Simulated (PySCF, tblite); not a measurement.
**allyl formate (C₄H₆O₂): isotopologues and vibrational averages**

How do isotopes change the rotational constants and shieldings of allyl formate (C₄H₆O₂) (`C=CCOC=O`)?

Programs: PySCF 2.14.0 with density-fitted response routines of our own, and tblite 0.8.0. All values are computed, except where a source is named. Atoms count from 0 throughout.

## 1. The molecule as given

12 atoms, charge 0, multiplicity 1; geometry from: force field or distance geometry start.

Bonds of the start (Å): C0–C1 1.30, C0–H6 1.08, C0–H7 1.13, C1–C2 1.54, C1–H8 1.08, C2–H10 1.12, C2–H9 1.13, C2–O3 1.36, C4–H11 1.06, C4–O5 1.29, O3–C4 1.34.

## 2. GFN2-xTB relaxation, lowest of a short conformer search

The job: settings as JSON, then the geometry in Å.

```
{"job": {"xc": "GFN2-xTB", "basis": "xTB", "kind": "relax"}, "charge": 0, "multiplicity": 1}
C     -1.930100     0.391300     0.505800
C     -0.777400     0.380200    -0.088900
C      0.030900    -0.912800    -0.276100
O      1.203900    -0.768200     0.401100
C      2.120900     0.195400     0.225300
O      1.939600     1.089800    -0.684600
H     -2.500300    -0.466800     0.823300
H     -2.457500     1.375300     0.683900
H     -0.319300     1.331100    -0.327100
H     -0.553100    -1.799200     0.117400
H      0.237800    -1.010900    -1.370800
H      3.009400     0.192000     0.800800
```

On the command line:

```sh
> OMP_NUM_THREADS=1 python ens_run.py task.json out
```

This one command runs the whole study; its stages follow in the order run.

What it wrote:

```text
step      E/eV     max force
  0    -535.69114    6.940
  1    -536.06275    6.892
  2    -536.30547    1.980
  3    -536.35248    0.785
  4    -536.37918    0.757
  5    -536.39463    0.613
  6    -536.40446    0.181
  7    -536.40725    0.176
  8    -536.41195    0.228
  9    -536.41481    0.217
 10    -536.41752    0.157
 11    -536.41980    0.149
 12    -536.42267    0.169
 13    -536.42591    0.175
 14    -536.42942    0.180
 15    -536.43303    0.155
 16    -536.43691    0.191
 17    -536.44036    0.167
 18    -536.44263    0.137
 19    -536.44411    0.109
 20    -536.44566    0.120
 21    -536.44768    0.157
 22    -536.44956    0.125
 23    -536.45058    0.082
 24    -536.45109    0.063
 25    -536.45160    0.069
 26    -536.45229    0.085
 27    -536.45307    0.095
 28    -536.45376    0.080
 29    -536.45437    0.062
 30    -536.45500    0.085
 31    -536.45563    0.077
 32    -536.45612    0.063
 33    -536.45647    0.061
 34    -536.45681    0.055
 35    -536.45723    0.069
 36    -536.45774    0.070
 37    -536.45832    0.092
 38    -536.45899    0.084
 39    -536.45974    0.115
 40    -536.46041    0.091
 41    -536.46091    0.175
 42    -536.46142    0.054
 43    -536.46180    0.046
 44    -536.46211    0.048
 45    -536.46241    0.041
 46    -536.46253    0.029
 47    -536.46261    0.029
 48    -536.46268    0.025
 49    -536.46276    0.028
 50    -536.46283    0.026
 51    -536.46290    0.028
 52    -536.46299    0.025
 53    -536.46312    0.031
 54    -536.46323    0.028
 55    -536.46329    0.020
 56    -536.46332    0.025
 57    -536.46335    0.017
 58    -536.46341    0.019
 59    -536.46344    0.021
 60    -536.46349    0.023
 61    -536.46357    0.029
 62    -536.46369    0.035
 63    -536.46385    0.033
 64    -536.46401    0.039
 65    -536.46418    0.051
 66    -536.46441    0.064
 67    -536.46477    0.073
 68    -536.46531    0.108
 69    -536.46579    0.102
 70    -536.46603    0.064
 71    -536.46616    0.054
 72    -536.46628    0.038
 73    -536.46650    0.026
 74    -536.46666    0.030
 75    -536.46680    0.034
 76    -536.46690    0.029
 77    -536.46695    0.029
 78    -536.46700    0.019
 79    -536.46703    0.012
 80    -536.46705    0.013
 81    -536.46707    0.015
 82    -536.46708    0.012
 83    -536.46709    0.013
 84    -536.46709    0.011
 85    -536.46709    0.007
 86    -536.46710    0.009
 87    -536.46711    0.011
 88    -536.46711    0.006
 89    -536.46712    0.004
 90    -536.46712    0.004
```

Relaxing gained 0.776 eV and moved the atoms by 0.33 Å on average (rms).

## 3. Tight optimisation and Hessian

The job: settings as JSON, then the geometry in Å.

```
{"job": {"xc": "B3LYP", "basis": "pcSseg-1", "grid": 2, "temperatures": [300, 1000], "kind": "geom"}, "charge": 0, "multiplicity": 1}
C     -2.134134     0.347946     0.469523
C     -0.882012     0.471856     0.074481
C      0.037828    -0.684966    -0.169748
O      1.242620    -0.558757     0.602122
C      2.252813     0.081522     0.046504
O      2.291226     0.558727    -1.048745
H     -2.580119    -0.616703     0.647923
H     -2.768592     1.204088     0.618929
H     -0.440736     1.443408    -0.101694
H     -0.417056    -1.628004     0.138310
H      0.311807    -0.723084    -1.231901
H      3.091148     0.101225     0.764462
```

What it wrote:

```text
step   0  E = -8338.5534268 eV  max force = 0.98452
step   1  E = -8338.5886339 eV  max force = 0.31314
step   2  E = -8338.5775529 eV  max force = 1.13349
step   3  E = -8338.5877117 eV  max force = 0.32488
step   4  E = -8338.5903827 eV  max force = 0.16862
step   5  E = -8338.5914998 eV  max force = 0.15446
step   6  E = -8338.5922987 eV  max force = 0.15973
step   7  E = -8338.5938022 eV  max force = 0.01909
step   8  E = -8338.5940043 eV  max force = 0.01885
step   9  E = -8338.5940944 eV  max force = 0.03655
step  10  E = -8338.5942238 eV  max force = 0.07648
step  11  E = -8338.5942788 eV  max force = 0.03723
step  12  E = -8338.5943068 eV  max force = 0.00421
step  13  E = -8338.5943083 eV  max force = 0.00245
step  14  E = -8338.5943085 eV  max force = 0.00059
step  15  E = -8338.5943085 eV  max force = 0.00059
step  16  E = -8338.5943086 eV  max force = 0.00013
harmonic wavenumbers (cm-1): 57.9 98.7 237.0 287.4 404.2 445.7 654.6 777.4 895.0 952.6 967.0 984.8 1034.4 1040.5 1173.5 1189.0 1300.7 1315.1 1384.7 1396.9 1448.9 1475.0 1708.8 1799.5 3029.8 3058.5 3121.1 3124.5 3152.7 3208.8
```

It took 7.7 min on 1 thread of AMD EPYC 9R45, shared host; peak memory 0.59 GiB.

## 4. Displacements along the modes, parent

The job: settings as JSON, then the geometry in Å.

```
{"job": {"xc": "B3LYP", "basis": "pcSseg-1", "grid": 2, "temperatures": [300, 1000], "kind": "vib", "mass_numbers": [12, 12, 12, 16, 12, 16, 1, 1, 1, 1, 1, 1]}, "charge": 0, "multiplicity": 1}
C     -2.097710     0.363775     0.514238
C     -0.877967     0.460450    -0.005293
C      0.025000    -0.712393    -0.231607
O      1.229314    -0.632782     0.588183
C      2.242788     0.101639     0.106176
O      2.246589     0.715964    -0.926783
H     -2.512771    -0.593587     0.827864
H     -2.732812     1.237432     0.640058
H     -0.485478     1.429673    -0.312077
H     -0.448658    -1.647237     0.074332
H      0.331200    -0.775973    -1.280666
H      3.085299     0.050296     0.815741
```

What it wrote:

```text
mode    cm-1    km/mol   phi_rrr   E(+)/cm-1  E(-)/cm-1
  1     57.93     1.07      41.8      15.60      11.79
  2     98.70     1.63      -1.7      22.67      22.84
  3    236.95     7.87      22.7      44.73      43.34
  4    287.43     9.20      47.8      53.65      50.39
  5    404.18    20.59      -2.0      73.13      73.25
  6    445.73     5.13      29.3      81.62      79.49
  7    654.63     9.17      29.7     119.83     117.65
  8    777.38     8.23      44.1     141.63     138.36
  9    895.00    22.19     166.6     167.45     155.36
 10    952.59    29.51      27.8     172.91     170.77
 11    967.02    45.96      -2.3     175.91     176.04
 12    984.77     2.40      60.0     179.58     175.36
 13   1034.39     1.17       0.3     187.77     187.82
 14   1040.49    24.67       1.0     188.68     188.63
 15   1173.50   155.92     -86.0     208.20     214.40
 16   1188.96   218.24    -100.2     210.57     217.78
 17   1300.71    31.80     -22.5     233.68     235.33
 18   1315.14     4.47      66.0     239.43     234.82
 19   1384.66     3.81      36.7     250.93     248.30
 20   1396.92     2.20     -20.0     251.23     252.61
 21   1448.90     7.46     -45.1     259.37     262.56
 22   1475.01    12.91     -90.3     262.41     268.88
 23   1708.80     1.61    -349.3     295.51     320.66
 24   1799.46   305.68    -555.2     304.84     344.77
 25   3029.78    60.70    1955.1     621.23     480.94
 26   3058.46    14.44    1493.7     607.66     500.34
 27   3121.11     1.28    -789.4     535.15     591.96
 28   3124.45     9.72    -877.9     533.06     596.13
 29   3152.66     2.16   -1649.7     512.82     631.24
 30   3208.76     7.88     641.8     603.58     557.60
```

Wall time 7.6 min (1 thread of AMD EPYC 9R45, shared host); peak memory 0.68 GiB.

## 5. Displacements along the modes, 2H at atom 7

The job, as its differences from that of step 4:

```diff
@@ -1,2 +1,2 @@
-{"job": {"xc": "B3LYP", "basis": "pcSseg-1", "grid": 2, "temperatures": [300, 1000], "kind": "vib", "mass_numbers": [12, 12, 12, 16, 12, 16, 1, 1, 1, 1, 1, 1]}, "charge": 0, "multiplicity": 1}
+{"job": {"xc": "B3LYP", "basis": "pcSseg-1", "grid": 2, "temperatures": [300, 1000], "kind": "vib", "mass_numbers": [12, 12, 12, 16, 12, 16, 1, 2, 1, 1, 1, 1]}, "charge": 0, "multiplicity": 1}
 C     -2.097710     0.363775     0.514238
```

What it wrote:

```text
mode    cm-1    km/mol   phi_rrr   E(+)/cm-1  E(-)/cm-1
  1     56.99     1.11     -41.4      11.42      15.17
  2     97.65     1.60       1.7      22.62      22.46
  3    232.07     7.36     -19.3      42.65      43.80
  4    283.64     8.33     -45.4      49.76      52.86
  5    387.17    20.30      -2.5      70.05      70.25
  6    433.38     4.48     -23.6      77.59      79.33
  7    579.26    12.51     -21.7     104.04     105.63
  8    769.33     6.04     -38.9     137.15     140.06
  9    806.62     6.58      40.5     147.07     144.05
 10    873.76    29.19      21.7     158.77     157.20
 11    916.57    19.76    -210.4     157.73     172.86
 12    983.85     1.07      48.3     179.04     175.66
 13   1028.34    56.09      -2.2     186.47     186.57
 14   1034.37     0.37       0.9     187.82     187.82
 15   1147.10     8.58     120.8     210.96     202.21
 16   1181.16   352.59    -233.4     204.56     221.36
 17   1283.82    52.46       3.5     231.49     231.20
 18   1314.88     3.28      62.2     239.32     235.00
 19   1324.62     0.95      -9.5     238.39     239.09
 20   1392.54     5.65      -1.8     250.84     251.02
 21   1400.05     3.97      14.1     252.77     251.77
 22   1471.96    11.87     -98.8     261.57     268.69
 23   1683.84     0.95    -337.5     291.42     315.72
 24   1799.44   305.37    -555.3     304.84     344.77
 25   2344.62     1.55   -1184.3     382.38     467.40
 26   3029.78    60.67   -1955.0     480.94     621.23
 27   3058.48    14.42   -1494.7     500.31     607.70
 28   3123.69     5.47   -1023.2     528.87     602.29
 29   3149.84     0.42   -1321.4     522.13     617.15
 30   3158.70    10.92      -0.3     571.21     571.16
```

Wall time 7.7 min (1 thread of AMD EPYC 9R45, shared host); peak memory 0.6 GiB.

## 6. Vibrational averages by isotopologue

The job: settings as JSON, then the geometry in Å.

```
{"job": {"xc": "B3LYP", "basis": "pcSseg-1", "grid": 2, "temperatures": [300, 1000], "kind": "iso"}, "charge": 0, "multiplicity": 1}
C     -2.097710     0.363775     0.514238
C     -0.877967     0.460450    -0.005293
C      0.025000    -0.712393    -0.231607
O      1.229314    -0.632782     0.588183
C      2.242788     0.101639     0.106176
O      2.246589     0.715964    -0.926783
H     -2.512771    -0.593587     0.827864
H     -2.732812     1.237432     0.640058
H     -0.485478     1.429673    -0.312077
H     -0.448658    -1.647237     0.074332
H      0.331200    -0.775973    -1.280666
H      3.085299     0.050296     0.815741
```

What it wrote:

```text
parent
  Be/MHz 9453.831 2039.147 1847.947
  B0/MHz 9599.842 1995.399 1816.746
  ZPE/cm-1 20862.2
  <sigma>(0 K)/ppm 48.259 32.315 104.068 79.784 9.672 -135.536 25.534 25.594 24.702 27.087 25.480 23.050
2H at atom 7
  Be/MHz 9219.986 1948.961 1771.382
  B0/MHz 9365.214 1907.336 1741.59
  ZPE/cm-1 20173.8
  <sigma>(0 K)/ppm 48.600 32.449 104.097 79.773 9.669 -135.528 25.550 25.682 24.705 27.086 25.480 23.050
```

Rotational constants (MHz) at equilibrium and in the ground state:

| isotopologue | Be | B0 | zero-point change (cm⁻¹) |
| --- | --- | --- | --- |
| parent | 9453.8, 2039.1, 1847.9 | 9599.8, 1995.4, 1816.7 | 0.0 |
| 2H at atom 7 | 9220.0, 1949.0, 1771.4 | 9365.2, 1907.3, 1741.6 | -688.5 |

Shieldings of the first species (ppm): at equilibrium, the vibrational parts at 0 K, and the averages:

| atom | equilibrium | anharmonic | harmonic | 0 K | 300 K | 1000 K |
| --- | --- | --- | --- | --- | --- | --- |
| C0 | 52.39 | 0.83 | -4.96 | 48.26 | 48.20 | 47.13 |
| C1 | 37.29 | 0.06 | -5.04 | 32.31 | 31.24 | 26.22 |
| C2 | 109.06 | -1.34 | -3.65 | 104.07 | 105.89 | 109.00 |
| O3 | 91.46 | -1.49 | -10.19 | 79.78 | 82.06 | 83.24 |
| C4 | 12.36 | 0.01 | -2.70 | 9.67 | 10.34 | 10.97 |
| O5 | -121.60 | 0.60 | -14.53 | -135.54 | -132.41 | -131.82 |
| H6 | 26.02 | 0.10 | -0.59 | 25.53 | 25.51 | 25.34 |
| H7 | 26.08 | 0.00 | -0.48 | 25.59 | 25.57 | 25.38 |
| H8 | 25.13 | 0.11 | -0.55 | 24.70 | 24.88 | 25.25 |
| H9 | 27.72 | -0.14 | -0.49 | 27.09 | 27.12 | 27.02 |
| H10 | 26.16 | -0.18 | -0.51 | 25.48 | 25.20 | 24.28 |
| H11 | 23.56 | -0.08 | -0.43 | 23.05 | 23.05 | 22.93 |

Isotope effects on the shieldings at 0 K (ppb; positive means more shielded):

| atom | 2H at atom 7 |
| --- | --- |
| C0 | 342 |
| C1 | 134 |
| C2 | 30 |
| O3 | -10 |
| C4 | -4 |
| O5 | 8 |
| H6 | 16 |
| H7 | 88 |
| H8 | 2 |
| H9 | -2 |
| H10 | 1 |
| H11 | 0 |

## 7. Outcome

```
                  quantity                       value
               point group                          C1
   B0 of the first species  9599.8, 1995.4, 1816.7 MHz
         zero-point energy                  20862 cm⁻¹
zero-point change of σ(O5)                  -13.94 ppm
```

What this shows: Zero-point motion changes the shielding of O5 most, by -13.94 ppm. The largest secondary isotope effect is 342 ppb on C0, 1 bond from the change (2H at atom 7). The job flags a low mode; perturbation theory is less sure for low modes. Internal rotors are held in one well.
